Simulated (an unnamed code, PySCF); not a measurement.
Molecule: NO$_{2}$ (charge 0, doublet). It need not be the lowest isomer of its formula. 
Coordinates optimised at B3LYP-D3(BJ)/def2-TZVP (unnamed code):
SMILES: [O][N][O]
```xyz
3

N     -0.0002     0.0281    -0.3196
O      1.0977    -0.0235     0.1382
O     -1.0975    -0.0011     0.1415
```
Charge 0, spin multiplicity 2.

Wanted: vertical ionisation energy (to the singlet state of charge +1; each state is the SCF solution reached for its spin; for the singlet the Hartree-Fock reference is unstable and T1 is 0.027), in eV. Valence correlation only, unless marked. Open shells are spin-unrestricted. No spin-orbit coupling. No relativistic terms. CBS(X,Y): correlation extrapolated as X^-3; Hartree-Fock from the larger set. [CCSD(T)-MP2]/basis is that difference in the basis named.

| level | program | vertical ionisation energy (eV) |
|---|---|---|
| HF/aug-cc-pVDZ | unnamed code | 12.26 |
| BHLYP/def2-TZVPD | unnamed code | 12.12 |
| wB97M-V/def2-TZVPD | unnamed code | 11.53 |
| wB97X-V/def2-TZVPD | unnamed code | 11.63 |
| MP2/aug-cc-pVDZ | unnamed code | 10.36 |
| RI-MP2/CBS(aug-cc-pVTZ,aug-cc-pVQZ) | unnamed code | 10.60 |
| RI-MP2/CBS(aug-cc-pVTZ,aug-cc-pVQZ)+[CCSD(T)-MP2]/aug-cc-pVTZ | unnamed code | 11.18 |

For comparison, minus the highest occupied orbital energy (PySCF): 6.60 eV at TPSS/def2-TZVPD, 9.06 eV at MN15/def2-TZVPD, 6.92 eV at r2SCAN/def2-TZVPD.
